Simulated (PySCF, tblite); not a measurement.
# C₂H₆O: protonation, NMR shifts

Aim: compute the protonation, NMR shifts of C₂H₆O (`COC`).

Programs: tblite 0.8.0 and PySCF 2.14.0, with routines of our own; each step states its level. All values are computed. Atoms count from 0.

## 1. The system as given

9 atoms, charge 0, multiplicity 1; geometry from: start built from the parent or by distance geometry.

## 2. Relaxing the molecule with GFN2-xTB

The job: settings as JSON, then the geometry in Å.

```
{"job": {"kind": "relax", "xc": "GFN2-xTB", "basis": "xTB"}, "charge": 0, "multiplicity": 1}
C      1.171100     0.071900    -0.030500
O     -0.059600     0.287900    -0.688500
C     -1.157200    -0.046200     0.073300
H      1.324400    -0.969400     0.264300
H      1.342800     0.710200     0.857300
H      1.943900     0.271300    -0.780800
H     -1.198300    -1.107300     0.368900
H     -2.024900     0.170400    -0.629100
H     -1.315100     0.623200     0.942100
```

Started as:

```console
OMP_NUM_THREADS=1 python redox_run.py task.json out
```

The driver reads the jobs from task.json and runs them one after another.

The program printed:

```text
step      E/eV     max force
  0    -309.78886    2.150
  1    -309.85945    0.383
  2    -309.87005    0.251
  3    -309.87828    0.281
  4    -309.88186    0.174
  5    -309.88385    0.158
  6    -309.88530    0.103
  7    -309.88687    0.124
  8    -309.88902    0.162
  9    -309.89165    0.187
 10    -309.89398    0.145
 11    -309.89537    0.097
 12    -309.89604    0.068
 13    -309.89641    0.051
 14    -309.89657    0.031
 15    -309.89664    0.025
 16    -309.89670    0.024
 17    -309.89676    0.033
 18    -309.89682    0.029
 19    -309.89687    0.023
 20    -309.89692    0.029
 21    -309.89699    0.038
 22    -309.89708    0.041
 23    -309.89716    0.036
 24    -309.89725    0.031
 25    -309.89735    0.029
 26    -309.89743    0.024
 27    -309.89747    0.013
 28    -309.89748    0.004
```

Step by step:

```
step  energy from step 0 (eV)  largest force (eV/Å)
   0                   0.0000                2.1500
   1                  -0.0706                0.3832
   2                  -0.0812                0.2507
   3                  -0.0894                0.2813
   4                  -0.0930                0.1744
   5                  -0.0950                0.1584
   6                  -0.0964                0.1032
   7                  -0.0980                0.1240
   8                  -0.1002                0.1624
   9                  -0.1028                0.1874
  10                  -0.1051                0.1451
  11                  -0.1065                0.0967
  12                  -0.1072                0.0684
  13                  -0.1076                0.0514
  14                  -0.1077                0.0312
  15                  -0.1078                0.0247
  16                  -0.1078                0.0242
  17                  -0.1079                0.0331
  18                  -0.1080                0.0291
  19                  -0.1080                0.0233
  20                  -0.1081                0.0287
  21                  -0.1081                0.0383
  22                  -0.1082                0.0408
  23                  -0.1083                0.0361
  24                  -0.1084                0.0311
  25                  -0.1085                0.0293
  26                  -0.1086                0.0242
  27                  -0.1086                0.0133
  28                  -0.1086                0.0037
```

Close pairs (by a distance rule), those that changed most:

```
 bond  before (Å)  after (Å)  change (Å)
C2–H7       1.137      1.088      -0.049
O1–C2       1.377      1.404      +0.026
C2–H8       1.108      1.098      -0.010
C0–H4       1.107      1.098      -0.009
C0–O1       1.412      1.404      -0.009
C0–H5       1.095      1.088      -0.007
C0–H3       1.093      1.098      +0.005
C2–H6       1.102      1.098      -0.005
```

The final coordinates are the input of the step that follows.

## 3. Vibrational analysis with GFN2-xTB

The job: settings as JSON, then the geometry in Å.

```
{"job": {"kind": "ir", "xc": "GFN2-xTB", "basis": "xTB"}, "charge": 0, "multiplicity": 1}
C      1.168498     0.059523    -0.045902
O     -0.038054     0.261663    -0.733867
C     -1.166758    -0.029621     0.047896
H      1.274937    -0.985112     0.273959
H      1.235738     0.704691     0.839619
H      1.969591     0.310141    -0.738056
H     -1.169799    -1.079438     0.368668
H     -2.037723     0.161598    -0.575346
H     -1.209307     0.608542     0.939908
```

The program printed:

```text
mode    cm-1     km/mol
  1     209.1      0.00
  2     247.3      7.87
  3     413.3      3.38
  4     958.6     39.07
  5    1078.2     10.16
  6    1122.2      0.01
  7    1130.5     70.38
  8    1152.3     10.48
  9    1226.9     11.13
 10    1406.3      1.97
 11    1410.6      0.36
 12    1468.4      0.00
 13    1473.2     10.50
 14    1488.3      6.78
 15    1495.4      0.69
 16    2888.6    129.74
 17    2889.7      0.51
 18    2910.5     25.05
 19    2916.9     82.65
 20    3031.8     13.16
 21    3032.2     27.63
ZPE 203.068  H(298)-E 216.974  G(298)-E 138.050 kJ/mol  S 264.71 J/(mol K)
```

Which atoms move in the most intense modes:

```
cm⁻¹  km/mol                               atoms
 959    39.1  C2 28 %, C0 28 %, O1 20 %, H7 12 %
1130    70.4           O1 54 %, C0 19 %, C2 19 %
1227    11.1  O1 22 %, H5 15 %, H7 15 %, C0 13 %
2889   129.7  H4 26 %, H3 25 %, H6 21 %, H8 19 %
2910    25.1  H8 25 %, H3 25 %, H4 24 %, H6 22 %
2917    82.7  H8 26 %, H3 24 %, H6 24 %, H4 23 %
3032    13.2                    H5 81 %, H7 12 %
3032    27.6                    H7 81 %, H5 12 %
```

## 4. Optimising the geometry at PBE0-D3(BJ)/def2-SVP

The job, as its differences from that of step 3:

```diff
@@ -1,2 +1,2 @@
-{"job": {"kind": "ir", "xc": "GFN2-xTB", "basis": "xTB"}, "charge": 0, "multiplicity": 1}
+{"job": {"xc": "PBE0", "basis": "def2-SVP", "d3": "d3bj", "grid": 1, "kind": "geom"}, "charge": 0, "multiplicity": 1}
 C      1.168498     0.059523    -0.045902
```

The program printed:

```text
step   0  E = -154.72834056  max force = 0.016324
step   1  E = -154.72914216  max force = 0.003500
step   2  E = -154.72917275  max force = 0.000193
step   3  E = -154.72917464  max force = 0.000205
optimisation converged
```

It took 5.4 s on 1 thread of Arm Neoverse V1, shared host.

The steps of the relaxation:

```
step  energy from step 0 (eV)  largest force component (eV/Å)
   0                   0.0000                          0.8394
   1                  -0.0218                          0.1800
   2                  -0.0226                          0.0099
   3                  -0.0227                          0.0105
```

Close pairs (by a distance rule), those that changed most:

```
 bond  before (Å)  after (Å)  change (Å)
C0–O1       1.404      1.391      -0.013
O1–C2       1.404      1.391      -0.013
C2–H8       1.098      1.109      +0.012
C0–H3       1.098      1.109      +0.012
C0–H4       1.098      1.109      +0.012
C2–H6       1.098      1.109      +0.012
C0–H5       1.088      1.099      +0.011
C2–H7       1.088      1.099      +0.011
```

The next job starts from the end point, and lists it.

```
                         at the end point                  value
  point group (found at 0.08 Å tolerance)                    C2v
rotational constants (GHz, main isotopes)  40.002, 10.123, 9.009
                        dipole moment (D)                   1.25
```

## 5. Harmonic vibrations (C2H6O): PBE0-D3(BJ)/def2-SVP

The job: settings as JSON, then the geometry in Å.

```
{"job": {"xc": "PBE0", "basis": "def2-SVP", "d3": "d3bj", "grid": 2, "kind": "hessian"}, "charge": 0, "multiplicity": 1}
C      1.162377     0.046875    -0.020730
O     -0.011756     0.256250    -0.735645
C     -1.158402    -0.010425     0.004637
H      1.265478    -1.005127     0.315943
H      1.226585     0.694601     0.877603
H      2.009170     0.284192    -0.680260
H     -1.201601    -1.066144     0.342809
H     -2.030973     0.184526    -0.634800
H     -1.233918     0.633139     0.905121
```

The program printed:

```text
coarse grid: 6984 points
cycle   1  E = -154.6555979797  dE =  1.507e-01  |g| = 4.810e-01  |ddm| = 2.700e+00
cycle   2  E = -154.6099984336  dE =  4.560e-02  |g| = 6.918e-01  |ddm| = 1.079e+00
cycle   3  E = -154.7011245109  dE = -9.113e-02  |g| = 4.213e-02  |ddm| = 6.638e-01
cycle   4  E = -154.7014182900  dE = -2.938e-04  |g| = 1.473e-02  |ddm| = 3.532e-02
cycle   5  E = -154.7014707328  dE = -5.244e-05  |g| = 4.138e-03  |ddm| = 1.637e-02
cycle   6  E = -154.7014747041  dE = -3.971e-06  |g| = 2.733e-04  |ddm| = 3.680e-03
final grid: 65856 points
cycle   7  E = -154.7291284287  dE = -1.213e-05  |g| = 8.770e-03  |ddm| = 1.776e-02
cycle   8  E = -154.7291176792  dE =  1.075e-05  |g| = 1.171e-02  |ddm| = 1.334e-02
cycle   9  E = -154.7291439912  dE = -2.631e-05  |g| = 9.339e-04  |ddm| = 7.799e-03
cycle  10  E = -154.7291441961  dE = -2.048e-07  |g| = 5.425e-05  |ddm| = 9.738e-04
cycle  11  E = -154.7291441966  dE = -5.530e-10  |g| = 1.432e-05  |ddm| = 4.941e-05
cycle  12  E = -154.7291441966  dE = -4.604e-11  |g| = 1.363e-06  |ddm| = 1.461e-05
converged SCF energy = -154.7291441966

mode    cm-1
  1     221.2
  2     252.0
  3     412.6
  4    1003.7
  5    1144.8
  6    1163.9
  7    1198.9
  8    1265.7
  9    1269.4
 10    1448.7
 11    1455.7
 12    1462.4
 13    1473.2
 14    1473.8
 15    1504.4
 16    2971.9
 17    2986.3
 18    3037.7
 19    3044.7
 20    3154.7
 21    3155.8
ZPE 209.954  H(298)-E 223.708  G(298)-E 145.079 kJ/mol  S 263.72 J/(mol K)
```

It took 39 s on 1 thread of Arm Neoverse V1, shared host; peak memory 1.1 GiB.

Zero-point energy 209.95 kJ/mol (xTB gave 203.07).

## 6. Single point (C₂H₆O): wB97X-D3(BJ)/def2-TZVP

Geometry: PBE0-D3(BJ)/def2-SVP.

The job, as its differences from that of step 5:

```diff
@@ -1,2 +1,2 @@
-{"job": {"xc": "PBE0", "basis": "def2-SVP", "d3": "d3bj", "grid": 2, "kind": "hessian"}, "charge": 0, "multiplicity": 1}
+{"job": {"kind": "sp", "xc": "wB97X", "basis": "def2-TZVP", "d3": "d3bj", "grid": 2}, "charge": 0, "multiplicity": 1}
 C      1.162377     0.046875    -0.020730
```

The program printed:

```text
coarse grid: 6984 points
cycle   1  E = -155.0987519351  dE =  2.366e-01  |g| = 5.238e-01  |ddm| = 1.872e+00
cycle   2  E = -155.0975746537  dE =  1.177e-03  |g| = 5.660e-01  |ddm| = 5.428e-01
cycle   3  E = -155.1491924418  dE = -5.162e-02  |g| = 3.199e-02  |ddm| = 2.692e-01
cycle   4  E = -155.1493889056  dE = -1.965e-04  |g| = 8.835e-03  |ddm| = 2.594e-02
cycle   5  E = -155.1494075004  dE = -1.859e-05  |g| = 2.759e-03  |ddm| = 9.379e-03
cycle   6  E = -155.1494093858  dE = -1.885e-06  |g| = 3.883e-04  |ddm| = 2.435e-03
final grid: 65856 points
cycle   7  E = -155.1453825883  dE = -3.057e-05  |g| = 5.239e-03  |ddm| = 2.173e-02
cycle   8  E = -155.1453822725  dE =  3.159e-07  |g| = 5.465e-03  |ddm| = 4.460e-03
cycle   9  E = -155.1453868593  dE = -4.587e-06  |g| = 3.018e-04  |ddm| = 2.314e-03
cycle  10  E = -155.1453868757  dE = -1.647e-08  |g| = 1.330e-04  |ddm| = 2.908e-04
cycle  11  E = -155.1453868799  dE = -4.206e-09  |g| = 1.532e-05  |ddm| = 9.097e-05
converged SCF energy = -155.1453868799
```

Run time: 2.7 s. Hardware: 1 thread of Arm Neoverse V1, shared host; peak memory 0.54 GiB.

## 7. Relaxing the molecule with GFN2-xTB

This step treats C₂H₇O+, `C[OH+]C`.

The job: settings as JSON, then the geometry in Å.

```
{"job": {"kind": "relax", "xc": "GFN2-xTB", "basis": "xTB"}, "charge": 1, "multiplicity": 1}
C      1.178600     0.040800    -0.026000
O     -0.022500     0.264900    -0.758700
C     -1.141000    -0.018000     0.007800
H      1.263000    -0.990500     0.295300
H      1.223400     0.690800     0.888900
H      1.998200     0.282500    -0.689000
H     -1.201200    -1.060300     0.331800
H     -2.019500     0.193500    -0.629800
H     -1.224900     0.626300     0.903900
H      0.029000     0.538800    -1.677000
```

The program printed:

```text
step      E/eV     max force
  0    -310.51810    2.611
  1    -310.61897    0.713
  2    -310.64422    0.574
  3    -310.67062    0.347
  4    -310.68340    0.276
  5    -310.69366    0.344
  6    -310.70873    0.499
  7    -310.73906    0.765
  8    -310.76707    0.717
  9    -310.83859    0.691
 10    -310.86111    0.493
 11    -310.90000    0.707
 12    -310.92949    1.381
 13    -310.95198    0.680
 14    -310.96520    0.312
 15    -310.97734    0.153
 16    -310.97953    0.132
 17    -310.98066    0.090
 18    -310.98147    0.086
 19    -310.98228    0.100
 20    -310.98349    0.147
 21    -310.98494    0.143
 22    -310.98640    0.137
 23    -310.98794    0.151
 24    -310.99000    0.168
 25    -310.99257    0.204
 26    -310.99492    0.184
 27    -310.99617    0.093
 28    -310.99663    0.063
 29    -310.99702    0.063
 30    -310.99765    0.088
 31    -310.99846    0.104
 32    -310.99917    0.078
 33    -310.99966    0.078
 34    -311.00009    0.069
 35    -311.00063    0.086
 36    -311.00123    0.090
 37    -311.00166    0.059
 38    -311.00185    0.032
 39    -311.00195    0.033
 40    -311.00205    0.033
 41    -311.00214    0.027
 42    -311.00218    0.013
 43    -311.00219    0.005
```

Along the way: (not every step is listed)

```
step  energy from step 0 (eV)  largest force (eV/Å)
   0                   0.0000                2.6111
   1                  -0.1009                0.7133
   2                  -0.1261                0.5741
   3                  -0.1525                0.3475
   4                  -0.1653                0.2756
   5                  -0.1756                0.3436
   6                  -0.1906                0.4994
   7                  -0.2210                0.7652
   8                  -0.2490                0.7166
  11                  -0.3819                0.7067
  14                  -0.4471                0.3119
  17                  -0.4626                0.0898
  20                  -0.4654                0.1466
  23                  -0.4698                0.1508
  26                  -0.4768                0.1840
  29                  -0.4789                0.0633
  32                  -0.4811                0.0782
  35                  -0.4825                0.0861
  38                  -0.4837                0.0322
  39                  -0.4839                0.0330
  40                  -0.4839                0.0331
  41                  -0.4840                0.0271
  42                  -0.4841                0.0130
  43                  -0.4841                0.0046
```

Distances of close pairs at the start and the end, largest changes first:

```
 bond  before (Å)  after (Å)  change (Å)
O1–C2       1.385      1.450      +0.065
C0–H4       1.123      1.090      -0.034
C0–O1       1.425      1.450      +0.026
O1–H9       0.960      0.980      +0.020
C2–H8       1.107      1.090      -0.017
C2–H7       1.106      1.089      -0.017
C0–H5       1.082      1.089      +0.008
C0–H3       1.083      1.091      +0.007
```

The final coordinates are the input of the step that follows.

## 8. Harmonic vibrations with GFN2-xTB

The job: settings as JSON, then the geometry in Å.

```
{"job": {"kind": "ir", "xc": "GFN2-xTB", "basis": "xTB"}, "charge": 1, "multiplicity": 1}
C      1.223502     0.094765    -0.023704
O     -0.005959     0.441818    -0.710182
C     -1.205012     0.039582    -0.000716
H      1.300753    -0.978406     0.155049
H      1.236303     0.628392     0.926136
H      2.057898     0.436957    -0.634266
H     -1.229720    -1.036032     0.177535
H     -2.065839     0.343590    -0.594502
H     -1.223590     0.571535     0.949917
H     -0.005247     0.026501    -1.597978
```

The program printed:

```text
mode    cm-1     km/mol
  1     179.1      0.05
  2     241.6      1.77
  3     369.8      1.34
  4     822.9    179.01
  5     873.7      6.30
  6     986.9     61.71
  7    1034.5      8.65
  8    1067.9      0.36
  9    1154.1     15.48
 10    1169.8      2.82
 11    1246.6     77.80
 12    1390.0     24.43
 13    1397.7      2.69
 14    1414.5      2.65
 15    1423.0     54.87
 16    1424.3     11.79
 17    1437.2     59.63
 18    3028.3      0.71
 19    3030.1      1.08
 20    3053.8      1.90
 21    3054.1      2.76
 22    3055.7      5.21
 23    3057.7      8.32
 24    3249.5    112.24
ZPE 234.246  H(298)-E 248.778  G(298)-E 166.621 kJ/mol  S 275.56 J/(mol K)
```

Which atoms move in the most intense modes:

```
cm⁻¹  km/mol                               atoms
 823   179.0                    H9 69 %, O1 13 %
 987    61.7  O1 33 %, C2 18 %, C0 18 %, H8 11 %
1154    15.5           H6 18 %, H3 18 %, O1 15 %
1247    77.8                    H9 64 %, O1 11 %
1390    24.4  H7 19 %, H5 18 %, H6 14 %, H3 14 %
1423    54.9  H5 20 %, H7 19 %, H6 19 %, H3 18 %
1437    59.6  H4 26 %, H8 25 %, H3 14 %, H6 14 %
3250   112.2                             H9 94 %
```

## 9. Relaxing the molecule at PBE0-D3(BJ)/def2-SVP

This step treats C2H7O+, `C[OH+]C`.

The job, as its differences from that of step 8:

```diff
@@ -1,2 +1,2 @@
-{"job": {"kind": "ir", "xc": "GFN2-xTB", "basis": "xTB"}, "charge": 1, "multiplicity": 1}
+{"job": {"xc": "PBE0", "basis": "def2-SVP", "d3": "d3bj", "grid": 1, "kind": "geom"}, "charge": 1, "multiplicity": 1}
 C      1.223502     0.094765    -0.023704
```

The program printed:

```text
step   0  E = -155.03995395  max force = 0.016796
step   1  E = -155.04274655  max force = 0.003449
step   2  E = -155.04289290  max force = 0.002024
step   3  E = -155.04293586  max force = 0.000538
step   4  E = -155.04294478  max force = 0.000173
optimisation converged
```

Wall time 7.4 s (1 thread of Arm Neoverse V1, shared host).

Step by step:

```
step  energy from step 0 (eV)  largest force component (eV/Å)
   0                   0.0000                          0.8637
   1                  -0.0760                          0.1774
   2                  -0.0800                          0.1041
   3                  -0.0811                          0.0277
   4                  -0.0814                          0.0089
```

Distances of close pairs at the start and the end, largest changes first:

```
 bond  before (Å)  after (Å)  change (Å)
O1–C2       1.450      1.468      +0.017
C0–O1       1.450      1.468      +0.017
C2–H6       1.091      1.098      +0.007
C0–H3       1.091      1.098      +0.007
C2–H7       1.089      1.096      +0.007
C0–H5       1.089      1.096      +0.007
C2–H8       1.090      1.095      +0.006
C0–H4       1.090      1.095      +0.006
```

The final coordinates are the input of the step that follows.

```
                         at the end point                 value
  point group (found at 0.08 Å tolerance)                    Cs
rotational constants (GHz, main isotopes)  35.435, 8.856, 7.895
```

## 10. Harmonic vibrations (C₂H₇O+): PBE0-D3(BJ)/def2-SVP

The job: settings as JSON, then the geometry in Å.

```
{"job": {"xc": "PBE0", "basis": "def2-SVP", "d3": "d3bj", "grid": 2, "kind": "hessian"}, "charge": 1, "multiplicity": 1}
C      1.269980     0.078097    -0.002457
O     -0.000438     0.365809    -0.678339
C     -1.252383     0.027515     0.008723
H      1.358785    -1.004149     0.159157
H      1.241709     0.633043     0.941511
H      2.059233     0.467691    -0.654866
H     -1.296650    -1.057492     0.170070
H     -2.062369     0.385780    -0.636204
H     -1.237679     0.582645     0.952881
H      0.000780     0.094652    -1.614650
```

The program printed:

```text
coarse grid: 7600 points
cycle   1  E = -155.0013310556  dE =  3.854e-01  |g| = 2.384e-01  |ddm| = 2.740e+00
cycle   2  E = -155.0111884433  dE = -9.857e-03  |g| = 1.436e-01  |ddm| = 3.816e-01
cycle   3  E = -155.0144586711  dE = -3.270e-03  |g| = 5.909e-02  |ddm| = 1.160e-01
cycle   4  E = -155.0150966334  dE = -6.380e-04  |g| = 1.087e-02  |ddm| = 3.882e-02
cycle   5  E = -155.0151184151  dE = -2.178e-05  |g| = 3.108e-03  |ddm| = 9.731e-03
cycle   6  E = -155.0151207280  dE = -2.313e-06  |g| = 3.274e-04  |ddm| = 2.747e-03
final grid: 71232 points
cycle   7  E = -155.0429377449  dE = -1.692e-05  |g| = 9.169e-03  |ddm| = 1.787e-02
cycle   8  E = -155.0429269740  dE =  1.077e-05  |g| = 1.212e-02  |ddm| = 1.305e-02
cycle   9  E = -155.0429549418  dE = -2.797e-05  |g| = 1.031e-03  |ddm| = 7.186e-03
cycle  10  E = -155.0429551802  dE = -2.385e-07  |g| = 7.103e-05  |ddm| = 8.330e-04
cycle  11  E = -155.0429551812  dE = -9.524e-10  |g| = 1.427e-05  |ddm| = 5.515e-05
cycle  12  E = -155.0429551812  dE = -4.260e-11  |g| = 1.625e-06  |ddm| = 1.379e-05
converged SCF energy = -155.0429551812

mode    cm-1
  1     152.6
  2     204.0
  3     349.1
  4     627.0
  5     846.4
  6     991.3
  7    1090.2
  8    1143.3
  9    1195.0
 10    1262.0
 11    1420.2
 12    1441.1
 13    1450.7
 14    1456.4
 15    1467.5
 16    1476.6
 17    1478.7
 18    3098.1
 19    3098.2
 20    3236.2
 21    3238.2
 22    3252.0
 23    3252.3
 24    3740.9
ZPE 245.043  H(298)-E 260.010  G(298)-E 176.764 kJ/mol  S 279.21 J/(mol K)
```

It took 53 s on 1 thread of Arm Neoverse V1, shared host; peak memory 1.2 GiB.

Zero-point energy 245.04 kJ/mol (xTB gave 234.25).

## 11. Single point (C₂H₇O+): wB97X-D3(BJ)/def2-TZVP

Geometry: PBE0-D3(BJ)/def2-SVP.

The job, as its differences from that of step 10:

```diff
@@ -1,2 +1,2 @@
-{"job": {"xc": "PBE0", "basis": "def2-SVP", "d3": "d3bj", "grid": 2, "kind": "hessian"}, "charge": 1, "multiplicity": 1}
+{"job": {"kind": "sp", "xc": "wB97X", "basis": "def2-TZVP", "d3": "d3bj", "grid": 2}, "charge": 1, "multiplicity": 1}
 C      1.269980     0.078097    -0.002457
```

The program printed:

```text
coarse grid: 7600 points
cycle   1  E = -155.4279750862  dE =  5.032e-01  |g| = 3.580e-01  |ddm| = 1.884e+00
cycle   2  E = -155.4575017140  dE = -2.953e-02  |g| = 1.886e-01  |ddm| = 3.735e-01
cycle   3  E = -155.4643007748  dE = -6.799e-03  |g| = 3.738e-02  |ddm| = 1.081e-01
cycle   4  E = -155.4645528173  dE = -2.520e-04  |g| = 2.018e-02  |ddm| = 3.593e-02
cycle   5  E = -155.4646183960  dE = -6.558e-05  |g| = 3.598e-03  |ddm| = 1.061e-02
cycle   6  E = -155.4646212347  dE = -2.839e-06  |g| = 6.282e-04  |ddm| = 4.148e-03
final grid: 71232 points
cycle   7  E = -155.4603803056  dE = -3.697e-05  |g| = 5.583e-03  |ddm| = 1.718e-02
cycle   8  E = -155.4603806069  dE = -3.013e-07  |g| = 5.568e-03  |ddm| = 4.118e-03
cycle   9  E = -155.4603853611  dE = -4.754e-06  |g| = 3.872e-04  |ddm| = 2.086e-03
cycle  10  E = -155.4603853904  dE = -2.927e-08  |g| = 1.429e-04  |ddm| = 3.029e-04
cycle  11  E = -155.4603853957  dE = -5.309e-09  |g| = 1.904e-05  |ddm| = 9.397e-05
converged SCF energy = -155.4603853957
```

Wall time 3.3 s (1 thread of Arm Neoverse V1, shared host); peak memory 0.55 GiB.

(Continued in part 2 of 2.)
